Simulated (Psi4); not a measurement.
OSi, charge +1, quartet, at a GFN2-xTB geometry of the parent state (a state made from the parent by changing its charge; the spin is typed, not shown lowest).

The Psi4 input:
```
memory 2 GB

molecule mol {
1 4
Si   -0.000000   -0.000000   -0.548583
O     0.000000    0.000000    0.960020
}

set {
  basis def2-sv(p)
  reference uhf
}

energy('mp2')
print_variables()
```

**Question.** What is the computed MP2 correlation energy (MP2/def2-SV(P) run with Psi4)?

**Answer.** -0.1753 Eh

**Question.** Give the number of basis functions at the level MP2/def2-SV(P).

**Answer.** 32

These values belong to the state on which the SCF converged, which isn't shown to be the lowest.
